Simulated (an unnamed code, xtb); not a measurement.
**Group exchange: NH3 + C4H8O → H3NO + C4H8**

Species: NH3 (ammonia) `N`, singlet; C4H8O (3-buten-1-ol) `C=CCCO`, singlet; H3NO (hydroxylamine) `NO`, singlet; C4H8 (1-butene) `C=CCC`, singlet. The partners trade H for OH: N–H and C–OH bonds give way to N–OH and C–H.

Shapes, held fixed at every level: PBE0-D4/def2-TZVP. Flexible molecules stand in one conformer, not always the lowest. Programs: unnamed code, xtb 6.7.1. Electronic energies: no zero-point or thermal term.

```json
{"level": "GFN2-xTB", "kind": "semi-empirical", "ΔE (kJ/mol)": "+108.2", "less CCSD(T)/CBS estimate": "-45.1"}
{"level": "HF/def2-TZVPP", "kind": "Hartree–Fock", "ΔE (kJ/mol)": "+148.6", "less CCSD(T)/CBS estimate": "-4.7"}
{"level": "PBE-D4/def2-TZVPP", "kind": "GGA", "ΔE (kJ/mol)": "+139.5", "less CCSD(T)/CBS estimate": "-13.8"}
{"level": "r2SCAN-D4/def2-TZVPP", "kind": "meta-GGA", "ΔE (kJ/mol)": "+148.2", "less CCSD(T)/CBS estimate": "-5.1"}
{"level": "PBE0-D4/def2-TZVPP", "kind": "global hybrid", "ΔE (kJ/mol)": "+145.9", "less CCSD(T)/CBS estimate": "-7.4"}
{"level": "wB97M-V/def2-TZVPP", "kind": "range-separated hybrid", "ΔE (kJ/mol)": "+147.9", "less CCSD(T)/CBS estimate": "-5.4"}
{"level": "CCSD(T)/def2-TZVPP", "kind": "coupled cluster or CI", "ΔE (kJ/mol)": "+150.5", "less CCSD(T)/CBS estimate": "-2.8"}
{"level": "CCSD/def2-TZVPP", "kind": "coupled cluster or CI", "ΔE (kJ/mol)": "+150.4", "less CCSD(T)/CBS estimate": "-2.9"}
{"level": "CCSD(T)/CBS estimate", "kind": "coupled cluster or CI", "ΔE (kJ/mol)": "+153.3", "less CCSD(T)/CBS estimate": "0.0"}
```

The highest level, CCSD(T)/CBS estimate, gives ΔE = +153.3 kJ/mol; the levels span +108.2 to +153.3. The column of differences is taken from that level and isn't an error. No measured value is set beside it here. The CBS estimate extrapolates MP2 from def2-TZVPP and def2-QZVPP and adds CCSD(T) − MP2 in the triple-zeta set, cores frozen.

Time and hardware: various AMD EPYC, Arm Neoverse and Intel Xeon processors (where recorded). CCSD(T)/def2-TZVPP single point in the unnamed code (4 runs, 4 to 13 atoms), 1.6 s to 3.7 min each on 2 to 4 threads. Each time covers all that its run computed. Some hosts were shared, and the unnamed code was a development build.
